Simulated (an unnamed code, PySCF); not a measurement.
## 3C-SiC: smallest direct gap on the k points sampled by level of theory

No measured value is used here.

```json
[
 {"level (code)": "LDA (unnamed code)", "value (eV)": "[?]", "cell (Å³/atom)": "10.35"},
 {"level (code)": "PBE (unnamed code)", "value (eV)": "4.55", "cell (Å³/atom)": "10.35"},
 {"level (code)": "PBE-D3(BJ) (unnamed code)", "value (eV)": "4.55", "cell (Å³/atom)": "10.28"},
 {"level (code)": "PBE-D4 (unnamed code)", "value (eV)": "4.55", "cell (Å³/atom)": "10.30"},
 {"level (code)": "PBEsol-D3(BJ) (unnamed code)", "value (eV)": "[?]", "cell (Å³/atom)": "10.16"},
 {"level (code)": "r²SCAN-D4 (unnamed code)", "value (eV)": "5.06", "cell (Å³/atom)": "10.27"},
 {"level (code)": "PBE0 (unnamed code)", "value (eV)": "[?]", "cell (Å³/atom)": "10.35"},
 {"level (code)": "Hartree–Fock (unnamed code)", "value (eV)": "12.94", "cell (Å³/atom)": "10.35"},
 {"level (code)": "G0W0@HSE06 (unnamed code)", "value (eV)": "[?]", "cell (Å³/atom)": "10.35"},
 {"level (code)": "G0W0@PBE (PySCF)", "value (eV)": "5.68 ± 0.02", "cell (Å³/atom)": "10.35"},
 {"level (code)": "G0W0@PBE0 (PySCF)", "value (eV)": "6.33 ± 0.02", "cell (Å³/atom)": "10.35"},
 {"level (code)": "G0W0@PBEsol (unnamed code)", "value (eV)": "5.76", "cell (Å³/atom)": "10.27"}
]
```

**Question.** Fill in the missing entries.

**Answer.** 
- LDA (unnamed code), value (eV): 4.51
- PBEsol-D3(BJ) (unnamed code), value (eV): 4.47
- PBE0 (unnamed code), value (eV): 6.45
- G0W0@HSE06 (unnamed code), value (eV): 6.26

At these levels the smallest gap is indirect and lower: LDA 1.32, PBE 1.36, PBE-D3(BJ) 1.35, PBE-D4 1.36, PBEsol-D3(BJ) 1.23, r²SCAN-D4 1.71, PBE0 2.94, Hartree–Fock 8.66, G0W0@HSE06 2.80, G0W0@PBE 2.39, G0W0@PBE0 2.91, G0W0@PBEsol 2.41 eV. Computed values are for a static lattice.  A ± on a computed value is a rough bar: the spread of its extrapolation, a floor set from checks against published values, or a statistical error. G0W0@HSE06: GW on a hybrid start was not checked against another program. Values are at the measured cell; PBE-D3(BJ) at the level's own equilibrium cell; PBE-D4 at the level's own relaxed cell; PBEsol-D3(BJ) at the level's own equilibrium cell; r²SCAN-D4 at the level's own equilibrium cell. Cutoffs and k meshes differ between the levels. The unnamed code's density-functional and Hartree–Fock values are scalar-relativistic unless marked +SOC, with PAW data made under PBE.
